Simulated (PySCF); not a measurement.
Species: 1,2,4-triazine, C3H3N3.
Bonds: C1–C2 (aromatic), C2–N3 (aromatic), N3–N4 (aromatic), N4–C5 (aromatic), C5–N6 (aromatic), C1–N6 (aromatic). Hydrogens: H7 on C1; H8 on C2; H9 on C5.

All values: wB97X-D/pcSseg-2 (PySCF, non-relativistic), on one gas-phase PBE0-D3(BJ)/def2-TZVP geometry that isn't relaxed in the solvent. The solvent is an IEF-PCM continuum (Bondi radii, 1.10 Å for H, scaled by 1.2). The model holds no explicit solvent molecules, cavitation or dispersion.

Gas phase at wB97X-D/pcSseg-2: HOMO -9.06 eV, LUMO -0.44 eV, dipole 2.68 D.

Question: What does the continuum do to the energy, the frontier levels and the dipole at wB97X-D/pcSseg-2 in chloroform?

Answer: 
```csv
solvent,ε,E(solvent) − E(gas) (kcal/mol),polarisation term (kcal/mol),distortion of the solute (kcal/mol),HOMO (eV),LUMO (eV),dipole (D)
chloroform,4.711,-5.31,-6.10,0.79,-9.14,-0.39,3.40
```

Polarisation term: ½ Σ q·V over the induced surface charges. Distortion: the rise of the solute's own energy as its density leaves the gas-phase optimum.

Question: Which radius a makes the point-dipole formula ΔE = −[(ε − 1)/(2ε + 1)]·μ²/a³ give the value in chloroform, with the gas-phase dipole?

Answer: μ = 1.054 au and |ΔE| = 0.00846 Eh give a = 1.91 Å; the farthest nucleus lies 2.49 Å from the centroid of the nuclei, so such a sphere wouldn't even hold the nuclei. The formula assumes a rigid point dipole at the centre of a sphere.

wB97X-D is run here without its empirical dispersion term; that term would change no orbital, density or response property at a fixed geometry.

Of two timed runs behind this (wB97X-D/pcSseg-2 NMR shielding; inputs of 9 atoms), the shorter took 53 s of wall time and the longer 55 s, on one thread of Arm Neoverse N1. The hosts were shared with other jobs, which can slow a run.
